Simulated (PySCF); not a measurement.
Match the calculated data to a structure.

All candidates are C3H5OP.

| technique | computed result |
| --- | --- |
| NMR, other nuclei | isotropic shieldings of nuclei other than C and H, by class: 306 (1 O), 299 (1 P) ppm [GIAO PBE0/pcSseg-1] |
| Rotational structure | rotational constants A, B, C: 10.566, 2.023, 1.785 GHz [GFN2-xTB] |
| UV, first state | lowest singlet excitation: 4.08 eV (304 nm, f = 0.000) [TDDFT CAM-B3LYP/def2-SVPD] |
| Triplet | lowest triplet excitation (Tamm–Dancoff): 3.26 eV [TDA CAM-B3LYP/def2-SVPD] |
| 1H NMR | chemical shifts (computed TMS as zero) by class: 4.38 (2 H), 3.64 (3 H) ppm [GIAO PBE0/pcSseg-1] |
| 13C NMR | chemical shifts (computed TMS as zero) by class: 182.3 (1 C), 69.8 (1 C), 57.8 (1 C) ppm [GIAO PBE0/pcSseg-1] |

The electronic properties come from PySCF, for the isolated species, density fitting. Levels stand in brackets. One conformer (not necessarily the lowest) at the GFN2-xTB geometry, without solvent, vibrations or thermal averaging. NMR values are class means; diastereotopic atoms form classes of their own.

Question: Which candidate is it?
A. `COCC#P`
B. `CC1=C[P@@H]1=O`
C. `CP1(=O)C=C1`

Answer: A. It is `COCC#P`. Numbering: `[CH3:1][O:2][CH2:3][C:4]#[P:5]`. 3 carbons fall into 3 classes; from least to most shielded: triply bonded carbon [C4] (182.3 ppm), sp3 carbon bound to oxygen [C3] (69.8 ppm), methoxy carbon [C1] (57.8 ppm). Hydrogen classes from least to most shielded: 2 H on an sp3 carbon bound to oxygen, C3 (4.38 ppm, a mean of values up to 0.6 ppm apart in this geometry), 3 H on a methoxy carbon, C1 (3.64 ppm, a mean of values up to 1.3 ppm apart in this geometry). The other shieldings belong to: 306 ppm, ether oxygen [O2]; 299 ppm, phosphorus bonded to C [P5]. S1 is mainly HOMO→LUMO (weight 0.90); the largest Löwdin shares of the orbital it empties are 0.42 on the triply bonded carbon, 0.41 on the phosphorus bonded to C and 0.08 on the sp3 carbon bound to oxygen, of the orbital it fills 0.52 on the phosphorus bonded to C, 0.34 on the triply bonded carbon, 0.05 on the ether oxygen and 0.05 on the sp3 carbon bound to oxygen. The optimised geometry has point group C1 and is an asymmetric top.

The others, at the same levels:
- `CP1(=O)C=C1` fails: it has 2 carbon classes against 3; its computed 13C shifts are 178.3 (2 C), 22.4 (1 C) ppm, 1H shifts are 9.60 (2 H), 1.82 (3 H) ppm and lowest singlet excitation is 5.08 eV (244 nm, f = 0.004) (against 4.08 eV).
- `CC1=C[P@@H]1=O` fails: its computed 13C shifts are 183.0 (1 C), 160.9 (1 C), 19.1 (1 C) ppm, 1H shifts are 8.92 (1 H), 7.67 (1 H), 2.55 (3 H) ppm and rotational constant A is 10.054 GHz (against 10.566 GHz).

Each candidate is one conformer, not necessarily the lowest. The conformers computed, where there is a choice (atom-mapped SMILES and torsion angles):
- `[CH3:1][O:2][CH2:3][C:4]#[P:5]`: C1–O2–C3–C4 65°

Wall times with 10 atoms in the input: TDDFT CAM-B3LYP/def2-SVPD (2 runs), 14 to 18 s each; PBE0/pcSseg-1 NMR shielding (3 runs), 9.4 to 22 s each; TDDFT B3LYP/def2-SVPD, 39 s. They ran on one thread of various Arm Neoverse and Intel Xeon processors (where recorded). This isn't a like-for-like benchmark. Some hosts were shared with other jobs, which can slow a run.
